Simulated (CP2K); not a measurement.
# C2HClF2 (SMILES FC(F)=CCl): B3LYP/6-31G(d) (spherical functions)

What is the energy change on altering one bond length of C2HClF2 at B3LYP/6-31G* (spherical functions)? 

Program for the calculation: CP2K 2026.2.

2 further runs of the same task are left out: 2 that didn't finish.

## Step 1: The molecule

C2HClF2 has 6 atoms, charge 0, and is taken as a singlet. As SMILES, `FC(F)=CCl`. The coordinates come from a PBE0-D4/def2-TZVP relaxation.

Bond lengths: F1–C2 1.312 Å, C2–F3 1.305 Å, C2–C4 1.321 Å, C4–Cl5 1.706 Å, C4–H6 1.079 Å. Angles: F1–C2–F3 111.1°, F1–C2–C4 123.1°, F3–C2–C4 125.8°, C2–C4–Cl5 122.3°, C2–C4–H6 120.1°, Cl5–C4–H6 117.5°.

## Step 2: A single-point energy at B3LYP/6-31G(d) (spherical functions)

Input file qs.inp:

```
&global
  project qs
  run_type ENERGY
  print_level MEDIUM
&end global

&force_eval
  method QUICKSTEP
  &dft
    basis_set_file_name ./6_31gs.basis
    potential_file_name POTENTIAL
    &qs
      method GAPW
      eps_default 1.0E-10
    &end qs
    ! real-space grids
    &mgrid
      cutoff 280
      rel_cutoff 50
      ngrids 4
    &end mgrid
    ! isolated system
    &poisson
      periodic NONE
      poisson_solver MULTIPOLE
    &end poisson
    &scf
      scf_guess ATOMIC
      eps_scf 1.0E-07
      max_scf 150
      added_mos 3
      &diagonalization
        algorithm STANDARD
      &end diagonalization
      &mixing
        method DIRECT_P_MIXING
        alpha 0.4
      &end mixing
    &end scf
    &xc
      &xc_functional
        &hyb_gga_xc_b3lyp
        &end hyb_gga_xc_b3lyp
      &end xc_functional
      ! exact exchange
      &hf
        fraction 0.2
        &screening
          eps_schwarz 1.0E-10
        &end screening
        &memory
          max_memory 1050
        &end memory
      &end hf
    &end xc
    &print
      &moments
        periodic F
        reference COM
        max_moment 1
      &end moments
      &mo ON
        energies T
        occupation_numbers T
        ndigits 6
        &each
          qs_scf 0
        &end each
        add_last NUMERIC
      &end mo
      &lowdin ON
      &end lowdin
      &hirshfeld OFF
      &end hirshfeld
      &mo_molden ON
        ndigits 8
      &end mo_molden
    &end print
  &end dft
  &subsys
    ! vacuum box
    &cell
      abc 8.9 10.1 9.9
      periodic NONE
    &end cell
    &coord
      SCALED T
      F    0.60898989   0.42870594   0.64616869
      C    0.53782584   0.45327822   0.53286869
      F    0.52938315   0.34729604   0.45780808
      C    0.48321798   0.57099802   0.50186667
      Cl   0.39101011   0.60066733   0.35383131
      H    0.49608989   0.65270396   0.57111111
    &end coord
    &kind F
      basis_set 6-31Gs
      potential ALL
      lebedev_grid 194
      radial_grid 100
    &end kind
    &kind C
      basis_set 6-31Gs
      potential ALL
      lebedev_grid 194
      radial_grid 100
    &end kind
    &kind Cl
      basis_set 6-31Gs
      potential ALL
      lebedev_grid 194
      radial_grid 100
    &end kind
    &kind H
      basis_set 6-31Gs
      potential ALL
      lebedev_grid 194
      radial_grid 100
    &end kind
  &end subsys
&end force_eval
```

Run with:

```sh
$ OMP_NUM_THREADS=1 cp2k.psmp qs.inp > qs.out
```

What it wrote, cut to the lines that bear on the results:

```text
CP2K| version string:                                       CP2K version 2026.2
[...]
 GLOBAL| Method name                                                        CP2K
[...]
 GLOBAL| Run type                                                         ENERGY
[...]
 DFT| Spin restricted Kohn-Sham (RKS) calculation                            RKS
 DFT| Multiplicity                                                             1
[...]
 DFT| Charge                                                                   0
[...]
 FUNCTIONAL| HYB_GGA_XC_B3LYP:
[...]
 QS| Method:                                                                GAPW
[...]
 QS| Density cutoff [a.u.]:                                                140.0
[...]
 QS| Relative density cutoff [a.u.]:                                        25.0
[...]
                             - Atoms:                                          6
[...]
                             - Spherical basis functions:                     76
[...]
 Number of electrons:                                                         48
[...]
     1 P_Mix/Diag. 0.40E+00    3.5     0.60283830      -737.5847100997 -7.38E+02
[...]
    15 DIIS/Diag.  0.42E-07    0.9     0.00000002      -736.6383027497 -3.41E-13
  *** SCF run converged in    15 steps ***
[...]
  Overlap energy of the core charge distribution:               0.00000740188132
  Self energy of the core charge distribution:               -467.60517296327743
  Core Hamiltonian energy:                                   -288.93327506714530
  Hartree energy:                                             109.77011969455637
  Exchange-correlation energy:                                -12.04541987313708
  Hartree-Fock Exchange energy:                               -11.68397718567657
[...]
                     Mulliken Population Analysis
 #  Atom  Element  Kind  Atomic population                           Net charge
       1     F        1          9.251972                             -0.251972
       2     C        2          5.333026                              0.666974
       3     F        1          9.237749                             -0.237749
       4     C        2          6.397618                             -0.397618
       5     Cl       3         16.985110                              0.014890
       6     H        4          0.794524                              0.205476
 # Total charge                             48.000000                 -0.000000
[...]
  Dipole moment [Debye]
    X=  0.3284210E+00 Y=  0.4382392E+00 Z=  0.8892246E+00  Total=      1.0443344
 ENERGY| Total FORCE_EVAL ( QS ) energy [hartree]           -736.638302749697573
[...]
```

It took 17 s on 1 thread of Arm Neoverse V2, shared host; peak memory 0.53 GiB.

## Step 3: The distorted shape at the same level

Input file molecule.inp:

```
&GLOBAL
 PROJECT molecule
 RUN_TYPE ENERGY
 PRINT_LEVEL MEDIUM
&END

&FORCE_EVAL
 METHOD Quickstep
 &DFT
  BASIS_SET_FILE_NAME ./6_31gs.basis
  POTENTIAL_FILE_NAME POTENTIAL
  &QS
   METHOD GAPW
   EPS_DEFAULT 1.0E-10
  &END
  &MGRID
   CUTOFF 280
   REL_CUTOFF 50
   NGRIDS 4
  &END
  &POISSON
   PERIODIC NONE
   POISSON_SOLVER MULTIPOLE
  &END
  &SCF
   SCF_GUESS ATOMIC
   EPS_SCF 1.0E-07
   MAX_SCF 150
   ADDED_MOS 5
   &DIAGONALIZATION
    ALGORITHM STANDARD
   &END
   &MIXING
    METHOD DIRECT_P_MIXING
    ALPHA 0.4
   &END
  &END
  &XC
   &XC_FUNCTIONAL
    &HYB_GGA_XC_B3LYP
    &END
   &END
   &HF
    FRACTION 0.2
    &SCREENING
     EPS_SCHWARZ 1.0E-10
    &END
    &MEMORY
     MAX_MEMORY 1050
    &END
   &END
  &END
  &PRINT
   &MOMENTS
    PERIODIC F
    REFERENCE COM
    MAX_MOMENT 1
   &END
   &MO ON
    ENERGIES T
    OCCUPATION_NUMBERS T
    NDIGITS 6
    &EACH
     QS_SCF 0
    &END
    ADD_LAST NUMERIC
   &END
   &LOWDIN ON
   &END
   &HIRSHFELD OFF
   &END
   &MO_MOLDEN ON
    NDIGITS 8
   &END
  &END
 &END
 &SUBSYS
  &CELL
   ABC 9 10.3 9.9
   PERIODIC NONE
  &END
  &COORD
   SCALED T
   F    0.61182856   0.42143364   0.64849359
   C    0.54145522   0.44552879   0.53519359
   F    0.53310633   0.34160451   0.46013298
   C    0.47935478   0.57827607   0.49954177
   Cl   0.38817144   0.60736927   0.35150641
   H    0.49208367   0.65839549   0.56878621
  &END
  &KIND F
   BASIS_SET 6-31Gs
   POTENTIAL ALL
   LEBEDEV_GRID 194
   RADIAL_GRID 100
  &END
  &KIND C
   BASIS_SET 6-31Gs
   POTENTIAL ALL
   LEBEDEV_GRID 194
   RADIAL_GRID 100
  &END
  &KIND Cl
   BASIS_SET 6-31Gs
   POTENTIAL ALL
   LEBEDEV_GRID 194
   RADIAL_GRID 100
  &END
  &KIND H
   BASIS_SET 6-31Gs
   POTENTIAL ALL
   LEBEDEV_GRID 194
   RADIAL_GRID 100
  &END
 &END
&END
```

Run with:

```sh
$ OMP_NUM_THREADS=1 cp2k.psmp -i molecule.inp -o molecule.out
```

What it wrote, cut to the lines that bear on the results:

```text
CP2K| version string:                                       CP2K version 2026.2
[...]
 GLOBAL| Method name                                                        CP2K
[...]
 GLOBAL| Run type                                                         ENERGY
[...]
 DFT| Spin restricted Kohn-Sham (RKS) calculation                            RKS
 DFT| Multiplicity                                                             1
[...]
 DFT| Charge                                                                   0
[...]
 FUNCTIONAL| HYB_GGA_XC_B3LYP:
[...]
 QS| Method:                                                                GAPW
[...]
 QS| Density cutoff [a.u.]:                                                140.0
[...]
 QS| Relative density cutoff [a.u.]:                                        25.0
[...]
                             - Atoms:                                          6
[...]
                             - Spherical basis functions:                     76
[...]
 Number of electrons:                                                         48
[...]
     1 P_Mix/Diag. 0.40E+00    3.5     0.58923954      -737.3511817541 -7.37E+02
[...]
    16 DIIS/Diag.  0.12E-06    1.0     0.00000006      -736.6096499026 -1.14E-12
  *** SCF run converged in    16 steps ***
[...]
  Overlap energy of the core charge distribution:               0.00000139149371
  Self energy of the core charge distribution:               -467.60517296327743
  Core Hamiltonian energy:                                   -289.28195892978152
  Hartree energy:                                             110.11645787283160
  Exchange-correlation energy:                                -11.96367577155320
  Hartree-Fock Exchange energy:                               -11.65578519153443
[...]
  Dipole moment [Debye]
    X=  0.3856111E+00 Y=  0.2288674E+00 Z=  0.8873044E+00  Total=      0.9941757
 ENERGY| Total FORCE_EVAL ( QS ) energy [hartree]           -736.609649902551155
[...]
```

Wall time 19 s (1 thread of Arm Neoverse V2, shared host); peak memory 0.55 GiB.

## Step 4: Outcome

Level: B3LYP/6-31G* (spherical functions).

| quantity | value |
| --- | --- |
| first shape: total energy | -736.63830 Eh |
| first shape: dipole moment | 1.04 D |
| first shape: HOMO energy | -6.89 eV |
| first shape: LUMO energy | 0.41 eV |
| first shape: HOMO–LUMO gap | 7.30 eV |
| distorted shape: total energy | -736.60965 Eh |
| distorted shape: dipole moment | 0.99 D |
| distorted shape: HOMO energy | -6.28 eV |
| distorted shape: LUMO energy | -0.64 eV |
| distorted shape: HOMO–LUMO gap | 5.64 eV |
| energy change with the C2–C4 bond stretched from 1.321 to 1.519 Å | 0.780 eV |

What this shows: With the C2–C4 bond stretched from 1.321 to 1.519 Å the energy rises by 0.78 eV (75.2 kJ/mol). The first shape isn't relaxed at this level, so the change isn't measured from a minimum.
